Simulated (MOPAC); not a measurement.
**PM6-D3 run of C3H9N (trimethylamine)**

What is the vertical ionisation energy of C3H9N (trimethylamine) at PM6-D3? 

The calculation is run with MOPAC 23.2.5.

6 further runs of the same task are left out: 6 set aside as unsound or not needed.

### 1 The structure to begin with

C3H9N has 13 atoms, charge 0, and is taken as a singlet. As SMILES, `CN(C)C`. The shape was relaxed beforehand at PM6-D3.

Bond lengths: C1–N2 1.494 Å, N2–C3 1.494 Å, N2–C4 1.494 Å, C1–H5 1.102 Å, C1–H6 1.102 Å, C1–H7 1.099 Å, C3–H8 1.102 Å, C3–H9 1.099 Å, C3–H10 1.102 Å, C4–H11 1.102 Å, C4–H12 1.102 Å, C4–H13 1.099 Å. Some angles: C1–N2–C3 110.2°, C1–N2–C4 110.2°, C3–N2–C4 110.2°, N2–C1–H5 108.9°, N2–C1–H6 108.9°, N2–C1–H7 115.0°, N2–C3–H8 108.9°, N2–C3–H9 115.0°, N2–C3–H10 108.9°, N2–C4–H11 108.9°.

### 2 Vibrational wavenumbers at PM6-D3

File calc.mop:

```
PM6-D3 FORCE CHARGE=0 THERMO THREADS=1 AUX(PRECISION=6)
C3H9N

C     -0.520699 +1     1.029679 +1    -0.813934 +1
N     -0.450746 +1    -0.041212 +1     0.225816 +1
C      0.573394 +1     0.307825 +1     1.256466 +1
C     -0.117853 +1    -1.353031 +1    -0.407423 +1
H     -1.313999 +1     0.775983 +1    -1.535027 +1
H     -0.813292 +1     1.976403 +1    -0.332466 +1
H      0.412175 +1     1.198305 +1    -1.370764 +1
H      0.281476 +1     1.251397 +1     1.744526 +1
H      1.598242 +1     0.418348 +1     0.874078 +1
H      0.575968 +1    -0.471032 +1     2.035611 +1
H     -0.908621 +1    -1.612158 +1    -1.129345 +1
H     -0.120879 +1    -2.135130 +1     0.368491 +1
H      0.849990 +1    -1.385303 +1    -0.927953 +1
```

Launch:

```console
$ mopac calc.mop
```

calc.out:

```text
MOPAC v23.2.5
PM6-D3 CALCULATION RESULTS
[...]
           Empirical Formula: C3 H9 N  =    13 atoms
      MOLECULAR POINT GROUP   :   C3v
[...]
 DIPOLE           X         Y         Z       TOTAL
 POINT-CHG.    -0.231     0.330    -0.593     0.717
 HYBRID        -0.313     0.448    -0.805     0.973
 SUM           -0.544     0.779    -1.398     1.690
          GRADIENT NORM =   0.09180
[...]
          ZERO POINT ENERGY      68.253 KCAL/MOL
[...]
 FREQUENCY           137.74         C  4 -- H 13         +11.3% (231.9%)      0.0%
[...]
 FREQUENCY           172.71         C  4 -- H 13         +18.8% (249.0%)      0.2%
[...]
 FREQUENCY          2675.85         C  3 -- H  8         +16.4% ( 41.8%)     97.8%
[...]
 FREQUENCY          2681.57         C  1 -- H  6         +31.8% ( 58.1%)     97.8%
[...]
 FREQUENCY          2767.55         C  1 -- H  6         +25.0% ( 48.2%)     96.5%
[...]
 FREQUENCY          2768.11         C  1 -- H  6         +12.7% ( 34.3%)     96.4%
[...]
   TEMP. (K)   PARTITION FUNCTION   H.O.F.    ENTHALPY  HEAT CAPACITY ENTROPY
                                   KCAL/MOL   CAL/MOLE    CAL/K/MOL  CAL/K/MOL
 298.00  VIB.     0.1030D+02                  1920.6790    13.8548    11.0794
         ROT.     0.1589D+05                   888.2803     2.9808    22.2037
         INT.     0.1636D+06                  2808.9593    16.8356    33.2831
         TRA.     0.4394D+27                  1480.4672     4.9680    38.1486
         TOT.                       -6.648    4289.4265    21.8036    71.4317
 200.00  VIB.     0.3632D+01                   824.3787     8.7844     6.6852
         ROT.     0.8736D+04                   596.1613     2.9808    21.0151
[...]
           FORCE CONSTANT IN CARTESIAN COORDINATES (Millidynes/A)
    ATOM   CHEMICAL       X               Y               Z
   NUMBER   SYMBOL  FORCE CONSTANT  FORCE CONSTANT  FORCE CONSTANT
      1       C        7.231698        6.539751        6.331071
      2       N        8.333626        7.844243        5.724913
      3       C        6.647969        7.123480        6.331072
      4       C        6.647988        6.662957        6.791574
      5       H        1.190277        3.672409        0.539377
      6       H        1.190395        1.282963        2.928703
      7       H        1.420686        1.216881        2.721415
      8       H        0.933012        1.540348        2.928702
      9       H        0.823669        1.813893        2.721421
     10       H        4.102316        0.760372        0.539373
[...]
 * JOB ENDED NORMALLY *
[...]
```

Run time: 0.1 s. Hardware: 1 thread of Arm Neoverse N1, shared host.

### 3 The doublet cation: a single-point energy at PM6-D3

File job.mop:

```
PM6-D3 1SCF CHARGE=1 DOUBLET DISP AUX(PRECISION=9) THREADS=1
C3H9N

C     -0.520699 1     1.029679 1    -0.813934 1
N     -0.450746 1    -0.041212 1     0.225816 1
C      0.573394 1     0.307825 1     1.256466 1
C     -0.117853 1    -1.353031 1    -0.407423 1
H     -1.313999 1     0.775983 1    -1.535027 1
H     -0.813292 1     1.976403 1    -0.332466 1
H      0.412175 1     1.198305 1    -1.370764 1
H      0.281476 1     1.251397 1     1.744526 1
H      1.598242 1     0.418348 1     0.874078 1
H      0.575968 1    -0.471032 1     2.035611 1
H     -0.908621 1    -1.612158 1    -1.129345 1
H     -0.120879 1    -2.135130 1     0.368491 1
H      0.849990 1    -1.385303 1    -0.927953 1
```

Launch:

```console
$ mopac job.mop
```

job.out (excerpt; [...] marks lines left out):

```text
MOPAC v23.2.5
PM6-D3 CALCULATION RESULTS
[...]
           Empirical Formula: C3 H9 N  =    13 atoms
      MOLECULAR POINT GROUP   :   C3v
[...]
     SCF FIELD WAS ACHIEVED
[...]
                              SUM =        180.25639 KCAL/MOL = FINAL HEAT OF FORMATION
          TOTAL ENERGY            =       -661.33198 EV
          ELECTRONIC ENERGY       =      -2566.49772 EV
          CORE-CORE REPULSION     =       1905.16574 EV
          COSMO AREA              =        111.47 SQUARE ANGSTROMS
          COSMO VOLUME            =         98.30 CUBIC ANGSTROMS
          IONIZATION POTENTIAL    =         17.598093 EV
          ALPHA SOMO LUMO (EV)    =        -17.598 -4.306
          BETA  SOMO LUMO (EV)    =        -18.620 -7.577
          NO. OF ALPHA ELECTRONS  =         13
          NO. OF BETA  ELECTRONS  =         12
          MOLECULAR WEIGHT        =         59.1108         POINT GROUP:  C3v
[...]
                             CARTESIAN COORDINATES
   1    C       -0.520699000     1.029679000    -0.813934000
[...]
              NET ATOMIC CHARGES AND DIPOLE CONTRIBUTIONS
  ATOM NO.   TYPE          CHARGE      No. of ELECS.   s-Pop       p-Pop
    1          C          -0.453798        4.4538     1.11289     3.34091
    2          N           0.333338        4.6667     1.49744     3.16922
    3          C          -0.453728        4.4537     1.11291     3.34081
    4          C          -0.453807        4.4538     1.11288     3.34093
    5          H           0.220091        0.7799     0.77991
    6          H           0.220090        0.7799     0.77991
    7          H           0.235826        0.7642     0.76417
    8          H           0.220119        0.7799     0.77988
    9          H           0.235800        0.7642     0.76420
   10          H           0.220046        0.7800     0.77995
   11          H           0.220056        0.7799     0.77994
   12          H           0.220135        0.7799     0.77987
[...]
 DIPOLE           X         Y         Z       TOTAL
 POINT-CHG.     0.760     0.064    -0.380     0.852
 HYBRID        -0.175    -0.015     0.087     0.196
 SUM            0.586     0.049    -0.293     0.657
[...]
                    (S**2)  =    0.762523
[...]
 * JOB ENDED NORMALLY *
[...]
```

It took 0.04 s on 1 thread of Arm Neoverse N1, shared host.

### 4 Results

At PM6-D3:

```
                                          quantity           value
                  run 2, PM6-D3: heat of formation   -6.6 kcal/mol
         run 2, PM6-D3: lowest harmonic wavenumber        138 cm⁻¹
        run 2, PM6-D3: highest harmonic wavenumber       2768 cm⁻¹
                  run 2, PM6-D3: zero-point energy    285.6 kJ/mol
                      doublet cation: total energy    -24.30350 Eh
        doublet cation: HOMO energy (over α and β)       -17.60 eV
        doublet cation: LUMO energy (over α and β)        -7.58 eV
                 doublet cation: dispersion energy    -9.25 kJ/mol
                 doublet cation: heat of formation  180.3 kcal/mol
                              doublet cation: ⟨S²⟩           0.763
vertical ionisation energy (to the doublet cation)        8.105 eV
```

In words: Removing an electron at fixed nuclei costs 8.10 eV (782 kJ/mol). All 33 modes (run 2, PM6-D3) are real, so the shape is a minimum at this level.
